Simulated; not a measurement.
Input for the program: R-B3LYP/def2-TZVPPD on Si2H6 (SMILES [SiH3][SiH3]) with ghost functions. Files ending in .json are basis or fitting sets from the Basis Set Exchange.

Input:
```yaml
crystal:
  periodic: [false, false, false]
  atoms:
    - {symbol: Si, position_ang: [1.16315445, -0.03481229, 4.12383303]}
    - {symbol: Si, position_ang: [-1.17685641, -0.13775131, 4.00677915]}
    - {symbol: H, position_ang: [1.62112904, 1.37322096, 4.04177714]}
    - {symbol: H, position_ang: [1.78409950, -0.80305550, 3.01928667]}
    - {symbol: H, position_ang: [1.62256984, -0.60785281, 5.41317455]}
    - {symbol: H, position_ang: [-1.76690265, 0.47809161, 5.22074761]}
    - {symbol: H, position_ang: [-1.62824115, -1.54782940, 3.92322964]}
    - {symbol: H, position_ang: [-1.68387835, 0.59194148, 2.82013200]}
basis:
  gaussian:
    orbitals: def2-TZVPPD.json
    ghost_atoms:
      - {symbol: Ge, position_ang: [0.01233141, 0.13777355, 0.04474913]}
      - {symbol: H, position_ang: [-1.31819227, 0.71739864, -0.45656267]}
      - {symbol: H, position_ang: [0.68985238, 1.14778768, 0.98215662]}
      - {symbol: H, position_ang: [0.93404062, -0.14895454, -1.15010930]}
      - {symbol: H, position_ang: [-0.25299990, -1.16594684, 0.81128662]}
hamiltonian:
  xc: {name: B3LYP}
scf: {lower_state_search: off}
```

Program output:

```
WARN dft: RAYON_NUM_THREADS=1 ignored (pool sized by the plan → 1); use --threads N
Functional definition: B3LYP
these checks for a lower state are left out or cut short: stability, starts, cluster_reference, orbital_swaps, neighbouring_geometries, increment
integrals: 0.37 GiB planned
1560 factors; their error is unknown
mean field: 1.54 GiB planned
mean field evaluation 1: about -15853.8393 eV, gradient 1.4e1 eV
mean field evaluation 2: about -15854.4144 eV, gradient 6.4e0 eV
mean field evaluation 4: about -15854.5372 eV, gradient 3.0e-1 eV
mean field evaluation 8: about -15854.5524 eV, gradient 3.7e-1 eV
mean field evaluation 16: about -15854.5525 eV, gradient 3.0e-6 eV
mean field -15854.55252511 eV, -582.6440586960 hartree, gradient 3.0e-6 eV, S^2 0.000000; 0 other end points of the search recorded, 0 dependent functions left out
reference -15854.55281113 eV, -582.6440692072 hartree; 17, 17 occupied and 303, 303 virtual orbitals, 1560 factors
Total energy: -15854.55281113 eV, -582.6440692072 hartree
Checks for a lower state left out: stability, starts, cluster_reference, orbital_swaps, neighbouring_geometries, increment
```

The calculation finished and met its thresholds.

Cost: about 7 core-seconds (a rough figure).
